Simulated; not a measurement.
Program: an electronic-structure code. Geometries: PBE0-D4/def2-TZVP. ΔE: electronic, gas phase. CCSD(T)/CBS adds triple-zeta CCSD(T) − MP2 to the extrapolated MP2 energy (def2 sets, frozen cores). One conformer a species, not always the lowest.

`C=C1CC1F` → `C=C/C=C\F`  (isomerisation)

```tsv
species	CCSD(T)/CBS(def2) energy (Eh)
`C=C1CC1F`	-254.92292
`C=C/C=C\F`	-254.96005
```

Task: Work out ΔE.

Result: ΔE = (-254.96005) − (-254.92292) = -0.03713 Eh = -1.01 eV.

Largest T1 diagnostic among the species: 0.012.

In def2-TZVPP, CCSD(T) changes the Hartree–Fock value by +0.08 eV (the triples alone add −0.03 eV) and MP2 changes it by +0.15 eV. From PBE to PBE0 (25 % exact exchange), in def2-TZVPP and without D4, ΔE moves by +0.06 eV.

Wall-clock time of a run on species here: PBE0-D4/def2-TZVP vibrational analysis, 4.7 min. It ran on 2 threads of Intel Xeon Platinum 8259CL. Shared host; development build.
